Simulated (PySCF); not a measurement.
# Simulated characterisation data

One conformer, no solvent, equivalent nuclei averaged, relativity neglected. Shieldings: GIAO PBE0/pcSseg-1; spin–spin couplings from B3LYP/pcJ-1 (spin–dipole term left out of most H,H and C,H couplings); PBE0-D3(BJ)/def2-SVP geometry; PySCF 2.14.0 with density-fitted response routines.

References, each an isolated molecule treated in the same way: ¹H (σ = 31.27 ppm) and ¹³C (σ = 184.41 ppm) vs TMS. Multiplet labels drop J under 1 Hz and among equivalent protons, and merge close values. Unscaled 3J(H,H) run several per cent high. Shifts are as computed. Against solution values, carbons near 30 ppm lie about +2 ppm off and those near 130 ppm about +5 ppm (rms about the fit 1.9 ppm; single classes can miss by 10 ppm). Of 1328 compounds with measured shifts, 309 miss one by over three times the rms of a fit or turn the order of signals round; such compounds aren't used in these exercises. Signals without a measured value on file couldn't be tested in this way; 1H shifts scatter by 0.2 ppm about their fit, and single ones miss by 0.5 ppm. OH and NH positions are gas-phase values without hydrogen bonding to other molecules.

Compound 1 (C14H10). ¹H NMR (400 MHz, computed): δ 7.68 (m, 4H), 7.47 (m, 4H), 7.40 (m, 2H). ¹³C{¹H} NMR (computed): δ 138.6 (CH), 133.6 (CH), 133.4 (CH), 128.6 (C), 99.2 (C). Structure: SMILES C(#Cc1ccccc1)c1ccccc1.

Compound 2 (CH2N2). ¹H NMR (400 MHz, computed): δ 2.28 (br s, 2H). ¹³C{¹H} NMR (computed): δ 117.2. Structure: `InChI=1S/CH2N2/c2-1-3/h2H2`.

Compound 3 (C12H8O). ¹H NMR (400 MHz, computed): δ 8.25 (m, 2H), 7.68 (m, 2H), 7.61 (m, 2H), 7.53 (m, 2H). ¹³C{¹H} NMR (computed): δ 160.3, 132.4, 128.1, 127.6, 126.0, 116.4. Structure: dibenzofuran (SMILES C1=CC=C2C(=C1)C1=CC=CC=C1O2).

Wall time of the runs with 5 to 24 atoms in the input: PBE0/pcSseg-1 NMR shielding (3 runs), 3.7 to 76 s each; B3LYP/pcJ-1 indirect spin-spin coupling (3 runs), 5.6 s to 2.7 min each. They ran on 1 to 2 threads of various AMD EPYC, Arm Neoverse and Intel Xeon processors. The times give a sense of scale, and aren't a controlled comparison. The hosts were shared with other jobs.
